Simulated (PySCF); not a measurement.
PySCF input (HF/def2-TZVPD):

```python
from pyscf import gto, scf, dft

mol = gto.M(
    atom='''
    C    -0.11297246   -0.82618696   -0.93497238
    S    -0.00494597   -0.01071399    0.86956393
    C    -0.02158301    0.64831402   -0.84621075
    H     0.92219812   -1.19358984   -1.06328472
    H     0.88672315    1.20370038   -1.10909744
    H    -0.92245285    1.22855104   -1.05354184
    ''',
    basis='def2-tzvpd',
    charge=-1,
    spin=0,
    verbose=4,
)

mf = scf.RHF(mol).density_fit(auxbasis='def2-universal-jkfit')
mf.conv_tol = 1e-9
mf.max_cycle = 100
mf.max_memory = 1500
mf.kernel()
if not mf.converged:
    mf = mf.newton()
    mf.kernel(mf.make_rdm1())
mf.analyze()
```

Output:

```
PySCF version 2.14.0

[INPUT] verbose = 4
[INPUT] num. atoms = 6
[INPUT] num. electrons = 32
[INPUT] charge = -1
[INPUT] spin (= nelec alpha-beta = 2S) = 0
[INPUT] symmetry False subgroup None
[INPUT] Mole.unit = angstrom
[INPUT] Symbol           X                Y                Z      unit          X                Y                Z       unit  Magmom
[INPUT]  1 C     -0.112972460000  -0.826186960000  -0.934972380000 AA   -0.213487009018  -1.561267082087  -1.766841732233 Bohr   0.0
[INPUT]  2 S     -0.004945970000  -0.010713990000   0.869563930000 AA   -0.009346528720  -0.020246506801   1.643237675500 Bohr   0.0
[INPUT]  3 C     -0.021583010000   0.648314020000  -0.846210750000 AA   -0.040785977844   1.225135940516  -1.599106561163 Bohr   0.0
[INPUT]  4 H      0.922198120000  -1.193589840000  -1.063284720000 AA    1.742701879389  -2.255557902663  -2.009316913235 Bohr   0.0
[INPUT]  5 H      0.886723150000   1.203700380000  -1.109097440000 AA    1.675663901812   2.274664054235  -2.095890407056 Bohr   0.0
[INPUT]  6 H     -0.922452850000   1.228551040000  -1.053541840000 AA   -1.743183249324   2.321624995650  -1.990905538370 Bohr   0.0

nuclear repulsion = 90.1463138672935
number of shells = 57
number of NR pGTOs = 209
number of NR cGTOs = 147
basis = def2-tzvpd
ecp = {}

******** <class 'pyscf.df.df_jk.DFRHF'> ********
method = DFRHF
initial guess = minao
damping factor = 0
level_shift factor = 0
DIIS = <class 'pyscf.scf.diis.CDIIS'>
diis_start_cycle = 1
diis_space = 8
diis_damp = 0
SCF conv_tol = 1e-09
SCF conv_tol_grad = None
SCF max_cycles = 100
direct_scf = False
Set gradient conv threshold to 3.16228e-05
Initial guess from minao.
******** <class 'pyscf.df.df.DF'> ********
auxbasis = def2-universal-jkfit
init E= -475.187818657272
  HOMO = -0.1798131244548  LUMO = 0.0358132934515386  gap/eV = 5.86749
cycle= 1 E= -474.908557368229  delta_E= 0.279  |g|= 0.347  |ddm|=  1.8
  HOMO = -0.0461125001246501  LUMO = 0.186071946547085  gap/eV = 6.31806
cycle= 2 E= -474.946287074447  delta_E= -0.0377  |g|= 0.179  |ddm|= 1.07
  HOMO = -0.0796778848029795  LUMO = 0.178328431476114  gap/eV = 7.02071
cycle= 3 E= -474.954873468273  delta_E= -0.00859  |g|= 0.0452  |ddm|= 0.219
  HOMO = -0.0882102377029099  LUMO = 0.17897262431877  gap/eV = 7.27042
cycle= 4 E= -474.95598023018  delta_E= -0.00111  |g|= 0.0148  |ddm|= 0.141
  HOMO = -0.0851240020120123  LUMO = 0.178963430656069  gap/eV = 7.18619
cycle= 5 E= -474.956140649089  delta_E= -0.00016  |g|= 0.00696  |ddm|= 0.0607
  HOMO = -0.0863637943065569  LUMO = 0.179038319694357  gap/eV = 7.22196
cycle= 6 E= -474.956188118968  delta_E= -4.75e-05  |g|= 0.00295  |ddm|= 0.0378
  HOMO = -0.0864397682648814  LUMO = 0.178919996259762  gap/eV = 7.22081
cycle= 7 E= -474.956201634726  delta_E= -1.35e-05  |g|= 0.00113  |ddm|= 0.0281
  HOMO = -0.0865466275290245  LUMO = 0.178925566177917  gap/eV = 7.22387
cycle= 8 E= -474.956203376566  delta_E= -1.74e-06  |g|= 0.000512  |ddm|= 0.00893
  HOMO = -0.0865875604705373  LUMO = 0.178913802126935  gap/eV = 7.22466
cycle= 9 E= -474.956203735868  delta_E= -3.59e-07  |g|= 0.000193  |ddm|= 0.00288
[...]
cycle= 12 E= -474.956203808836  delta_E= -7.48e-10  |g|= 8.31e-06  |ddm|= 0.000268
  HOMO = -0.0865835279741809  LUMO = 0.178910359504745  gap/eV = 7.22446
Extra cycle  E= -474.956203808902  delta_E= -6.58e-11  |g|= 4.57e-06  |ddm|= 4.52e-05
converged SCF energy = -474.956203808902
**** SCF Summaries ****
Total Energy =                        -474.956203808902160
Nuclear Repulsion Energy =              90.146313867293458
One-electron Energy =                 -839.873770934800632
Two-electron Energy =                  274.771253258605043
Two-electron Coulomb Energy =          311.373196105668910
DFT Exchange-Correlation Energy =      -36.601942847063867
HOMO-LUMO gap [eV] =                     7.224456658139497
**** MO energy ****
MO #1   energy= -91.7135916202113  occ= 2
MO #2   energy= -11.0646646906855  occ= 2
MO #3   energy= -11.0171333491179  occ= 2
MO #4   energy= -8.71708343970986  occ= 2
MO #5   energy= -6.39865236161405  occ= 2
MO #6   energy= -6.39739692111979  occ= 2
MO #7   energy= -6.39674593777261  occ= 2
MO #8   energy= -0.881053800568271 occ= 2
MO #9   energy= -0.609635716913896 occ= 2
MO #10  energy= -0.572462374468067 occ= 2
MO #11  energy= -0.421067310971392 occ= 2
MO #12  energy= -0.338054454583848 occ= 2
MO #13  energy= -0.231611774931221 occ= 2
MO #14  energy= -0.176728137923828 occ= 2
MO #15  energy= -0.143178371061449 occ= 2
MO #16  energy= -0.0865835279741809 occ= 2
MO #17  energy= 0.178910359504745  occ= 0
MO #18  energy= 0.199103734511338  occ= 0
MO #19  energy= 0.213990258024516  occ= 0
MO #20  energy= 0.228154454315922  occ= 0
MO #21  energy= 0.261897057503848  occ= 0
MO #22  energy= 0.290042774361882  occ= 0
MO #23  energy= 0.305895632670529  occ= 0
MO #24  energy= 0.338219275696995  occ= 0
MO #25  energy= 0.351459885971286  occ= 0
MO #26  energy= 0.359016153966718  occ= 0
MO #27  energy= 0.386547329565288  occ= 0
MO #28  energy= 0.399113625044016  occ= 0
MO #29  energy= 0.41174732127975   occ= 0
MO #30  energy= 0.425823336964017  occ= 0
MO #31  energy= 0.431674432767341  occ= 0
MO #32  energy= 0.449024174107511  occ= 0
MO #33  energy= 0.456980924232764  occ= 0
MO #34  energy= 0.465765137061239  occ= 0
MO #35  energy= 0.490006463281372  occ= 0
MO #36  energy= 0.495040005821446  occ= 0
MO #37  energy= 0.502300776119615  occ= 0
MO #38  energy= 0.519506365338732  occ= 0
MO #39  energy= 0.543531374924811  occ= 0
MO #40  energy= 0.55674323024548   occ= 0
MO #41  energy= 0.564963685049121  occ= 0
MO #42  energy= 0.572911598796866  occ= 0
MO #43  energy= 0.583963709542108  occ= 0
MO #44  energy= 0.592964646692547  occ= 0
MO #45  energy= 0.603274844745846  occ= 0
MO #46  energy= 0.61490611554543   occ= 0
MO #47  energy= 0.635424604962256  occ= 0
MO #48  energy= 0.655113257736939  occ= 0
MO #49  energy= 0.66005499870682   occ= 0
MO #50  energy= 0.662682372251406  occ= 0
MO #51  energy= 0.695611918484     occ= 0
MO #52  energy= 0.700310428380452  occ= 0
MO #53  energy= 0.740393779694642  occ= 0
MO #54  energy= 0.767764280687829  occ= 0
MO #55  energy= 0.790082460204525  occ= 0
MO #56  energy= 0.824521923224268  occ= 0
MO #57  energy= 0.84834602036032   occ= 0
MO #58  energy= 0.866693174640497  occ= 0
MO #59  energy= 0.887523853935482  occ= 0
MO #60  energy= 0.920220439089805  occ= 0
MO #61  energy= 0.940652270392588  occ= 0
MO #62  energy= 0.949472702614527  occ= 0
MO #63  energy= 0.985389892103345  occ= 0
MO #64  energy= 1.00056736648251   occ= 0
MO #65  energy= 1.03188210018548   occ= 0
MO #66  energy= 1.0533769243356    occ= 0
MO #67  energy= 1.06371720278169   occ= 0
MO #68  energy= 1.07271625609402   occ= 0
MO #69  energy= 1.106724979808     occ= 0
MO #70  energy= 1.14657645550158   occ= 0
MO #71  energy= 1.21295527619174   occ= 0
MO #72  energy= 1.29987059106375   occ= 0
MO #73  energy= 1.3394355345533    occ= 0
MO #74  energy= 1.38080288281256   occ= 0
MO #75  energy= 1.45245670752251   occ= 0
MO #76  energy= 1.48661045426406   occ= 0
MO #77  energy= 1.53047982188751   occ= 0
MO #78  energy= 1.57744852175276   occ= 0
MO #79  energy= 1.61822415265948   occ= 0
MO #80  energy= 1.62992058971587   occ= 0
MO #81  energy= 1.69276898585504   occ= 0
MO #82  energy= 1.78672137412847   occ= 0
MO #83  energy= 2.0841879842226    occ= 0
MO #84  energy= 2.09956534599829   occ= 0
MO #85  energy= 2.10595637916318   occ= 0
MO #86  energy= 2.11356420670584   occ= 0
MO #87  energy= 2.13174560931809   occ= 0
MO #88  energy= 2.15781104242735   occ= 0
MO #89  energy= 2.18551667096832   occ= 0
MO #90  energy= 2.21384711535537   occ= 0
MO #91  energy= 2.24859661541632   occ= 0
MO #92  energy= 2.25865239344163   occ= 0
MO #93  energy= 2.26485689747156   occ= 0
MO #94  energy= 2.27156843196406   occ= 0
MO #95  energy= 2.28043669035778   occ= 0
MO #96  energy= 2.32755712048288   occ= 0
MO #97  energy= 2.35724874402169   occ= 0
MO #98  energy= 2.3767621149591    occ= 0
MO #99  energy= 2.4715173801766    occ= 0
MO #100 energy= 2.47624302236881   occ= 0
MO #101 energy= 2.50656339101187   occ= 0
MO #102 energy= 2.55004765819435   occ= 0
MO #103 energy= 2.56487560035595   occ= 0
MO #104 energy= 2.57881180697377   occ= 0
MO #105 energy= 2.65658103108479   occ= 0
MO #106 energy= 2.71662522660697   occ= 0
MO #107 energy= 2.81612319060423   occ= 0
```
